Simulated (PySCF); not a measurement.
Compound: C5H7O (doublet state).
Z-matrix (Å and degrees, GFN2-xTB geometry), rows numbered from 1:
```
C 
O   1  1.4072
C   2  1.3872  1  119.10
C   3  1.5046  2  118.26  1   -25.83
C   3  1.5032  2  117.04  1   132.70
C   5  1.2927  3   67.35  2    97.18
H   1  1.0944  2  112.05  3    65.74
H   1  1.0890  2  105.63  3  -175.51
H   1  1.0942  2  111.36  3   -57.02
H   4  1.0864  3  108.99  2  -175.02
H   4  1.0898  3  111.35  2    65.40
H   4  1.0912  3  110.71  2   -55.30
H   6  1.0620  3  138.29  5   177.65
```

The hyperfine couplings belong to this conformer and change with its torsions.

The species is `CO[C@@]1(C)[C]=C1` [radical].

Computed, not measured: UKS B3LYP, pcH-1 on C H O, non-relativistic, mean-field spin-orbit, GIAO (PySCF 2.14.0). One conformer (not necessarily the lowest) at the GFN2-xTB geometry, without solvent, vibrations or thermal averaging. A GFN2-xTB geometry isn't a minimum of the functional, and hyperfine couplings can be far from their values at a DFT geometry. Stability of the SCF solution: not tested.

Question: Break the g tensor into its mass correction, gauge correction and orbital-Zeeman/spin–orbit terms.

Answer: 
```
                    Δg (ppm)     1     2     3
relativistic mass correction  -179  -179  -179
            gauge correction     7     6     1
   orbital Zeeman/spin–orbit  -643  1324  2614
                       total  -816  1151  2436
```

So g = 2.00150, 2.00347, 2.00476 and g_iso = 2.00324; the tensor is rhombic: the two nearest values differ by 40 % of g3 − g1. Axes: g1 points within 11° of the C5–C6 bond.

Question: What are the electron Larmor frequencies g μB B/h along the three axes at 1200 mT?

Answer: 33.6162, 33.6493, 33.6709 GHz for g1, g2 and g3, a range of 54.6 MHz.

Question: How much does each term add to the isotropic shift?

Answer: The orbital-Zeeman/spin–orbit term 1098, the mass correction -179 and the gauge correction 5 ppm, for a total of 924 ppm. The orbital-Zeeman/spin–orbit term is the largest in size. The mass correction is the same along every axis, so the anisotropy comes from the other two: their spans along these axes are 6 (gauge) and 3258 ppm (orbital Zeeman/spin–orbit).

Question: What effective moment and Curie constant follow for a powder?

Answer: With the mean of g² = 4.0130 and S(S+1) = 0.75: μ_eff = √(⟨g²⟩S(S+1)) = 1.735 μB and χT = 0.12505·⟨g²⟩·S(S+1) = 0.376 cm³ K/mol (cgs; spin-Hamiltonian part alone).

Question: In a frozen sample, at which fields do the three g values resonate at 9.5, 34, 94 and 263 GHz (hyperfine left aside), and which band first spreads them over more than twice a line width of 1.0 mT?

Answer: 
```tsv
band	GHz	B(g3) mT	B(g2) mT	B(g1) mT	spread mT
X	9.5	338.57	338.79	339.12	0.55
Q	34.0	1211.73	1212.51	1213.70	1.97
W	94.0	3350.08	3352.23	3355.52	5.44
J	263.0	9373.09	9379.10	9388.32	15.23
```

The spread grows in proportion to the frequency. W band is the first where it exceeds 2.0 mT.

The Mulliken spin populations are largest on C5 (+0.55), C3 (+0.28), O2 (+0.08) and C6 (+0.08).

The HOMO–LUMO gaps are 6.12 eV among the α and 4.58 eV among the β orbitals.

The PySCF run behind this (13 atoms in its input) took 31 s of wall time on one thread of Arm Neoverse V2, with a peak memory of 0.87 GiB. The host was shared, so the time is rough.
